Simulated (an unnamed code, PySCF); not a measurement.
Species: C2H3O2, charge 0, doublet. C2H3O2 (SMILES CC([O])=O, doublet).
B3LYP-D3(BJ)/def2-TZVP minimum from the unnamed code:
```xyz
7

C     -0.2571     0.1715    -0.0005
O      0.2583     1.2978    -0.0129
O     -1.3300    -0.3709     0.0089
C      1.0547    -0.8686     0.0036
H      1.9946    -0.3339    -0.0052
H      0.9005    -1.4416     0.9132
H      0.8930    -1.4581    -0.8941
```
Charge 0, spin multiplicity 2. This structure has a stretched C-C bond and a wide O-C-O angle, leaning towards CH3 + CO2. Acyloxyl radicals have several close-lying doublet states with different geometries, and the energies below belong to this structure only.

Atomisation energy term by term, kcal/mol (programs: the unnamed code). Radicals and triplets start from unrestricted determinants; spin-orbit coupling is neglected. Correlated methods leave the cores frozen. Rows without X2C or -DK are non-relativistic. CBS(X,Y): correlation extrapolated as X^-3, Hartree-Fock from the larger set. A bracket is a step between two methods taken in the basis named. 'core' is core correlation in cc-pwCVTZ, 'X2C' scalar relativity in cc-pVTZ-DK, both at CCSD(T). Where a partner has so few electrons that a lower coupled-cluster level is exact, that level stands in. The T1 diagnostic of C2H3O2 (CC([O])=O, doublet) reaches 0.048 in the sets run.

```json
[
 {"term": "Hartree-Fock", "basis": "cc-pVQZ", "kcal/mol": "461.72"},
 {"term": "CCSD correlation", "basis": "CBS(cc-pVTZ,cc-pVQZ)", "kcal/mol": "197.45"},
 {"term": "(T)", "basis": "CBS(cc-pVTZ,cc-pVQZ)", "kcal/mol": "17.86"},
 {"term": "CCSDT(Q) - CCSD(T)", "basis": "cc-pVDZ", "kcal/mol": "2.78"},
 {"term": "core correlation", "basis": "cc-pwCVTZ", "kcal/mol": "2.65"},
 {"term": "scalar relativity", "basis": "X2C, cc-pVTZ-DK", "kcal/mol": "-0.66"},
 {"term": "minus zero-point energy", "basis": "Hessian by PySCF at B3LYP-D3(BJ)/def2-TZVP", "kcal/mol": "-28.89"},
 {"term": "sum: D0", "basis": "", "kcal/mol": "652.9"}
]
```
